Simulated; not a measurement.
Species: C4H6, charge 0, singlet. C4H6 (SMILES C1[C@H]2[C@@H]1C2).
B3LYP-D3(BJ)/def2-TZVP minimum from the program:
```
C
H 1 1.0762
C 1 1.4850 2 129.32
H 3 1.0762 1 129.32 2 0.00
C 3 1.4947 4 129.86 1 -81.22
H 5 1.0847 3 116.94 4 11.34
H 5 1.0895 6 114.30 3 146.14
C 3 1.4947 4 129.86 1 81.22
H 8 1.0847 3 116.94 4 -11.34
H 8 1.0895 9 114.30 1 146.14
```

Total energies in cc-pVDZ, 22 correlated electrons, 4 frozen orbitals. Open shells are spin-unrestricted; no spin-orbit coupling. Cores are frozen in correlated methods. No relativity.

```json
[
 {"method": "HF", "program": "unnamed code", "energy (Eh)": "-154.88351", "minus CCSDT(Q) (mEh)": "610.54"},
 {"method": "MP2", "program": "unnamed code", "energy (Eh)": "-155.43332", "minus CCSDT(Q) (mEh)": "60.73"},
 {"method": "CCSD", "program": "unnamed code", "energy (Eh)": "-155.47146", "minus CCSDT(Q) (mEh)": "22.59"},
 {"method": "CCSD(T)", "program": "unnamed code", "energy (Eh)": "-155.49215", "minus CCSDT(Q) (mEh)": "1.90"},
 {"method": "CCSDT(Q)", "program": "unnamed code", "energy (Eh)": "-155.49405", "minus CCSDT(Q) (mEh)": "0.00"}
]
```

Rough core times of the program's runs on a shared machine: CCSD(T) under 20 s, CCSDT(Q) 10 min.
